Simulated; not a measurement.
Breaking the F1–H2 bond in HF (multiplicity 1 held). Energies count from the point at 0.925 Å.


Full CI gives the lowest state of the spin.

Frozen-core correlation.

Codes used: the program. Each number belongs to the level named beside it.

**Question.** Give the energy at R = 3.698 Å at the level FCI/cc-pVDZ.

**Answer.** 529 kJ/mol
